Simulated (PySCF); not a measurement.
Gas-phase reaction: CH₂Cl₂ + 5 CH₂ → t-C₂H₂Cl₂ + 2 C₂H₅

Energies from PySCF, thermal terms from the rigid-rotor harmonic-oscillator model, ideal gas at 1 bar. † marks an energy on the PBE0/def2-TZVP geometry and frequencies. Open shells (unrestricted): CH₂ (multiplicity 3), C₂H₅ (multiplicity 2); the rest are closed-shell singlets.

ωB97M-V/def2-TZVP† gives ΔH°(298 K) = -1629 kJ.

Q: What do r2SCAN/def2-TZVP†, PBE0/def2-SVP†, ωB97X-V/def2-TZVP† give?

A: r2SCAN/def2-TZVP†: -1542 kJ; PBE0/def2-SVP†: -1623 kJ; ωB97X-V/def2-TZVP†: -1662 kJ. For scale, ΔH°(298 K) is -1629 kJ at this level, -1662 kJ at ωB97X-V/def2-TZVP†, and runs from -2290 to -1038 kJ over the 20 levels computed.
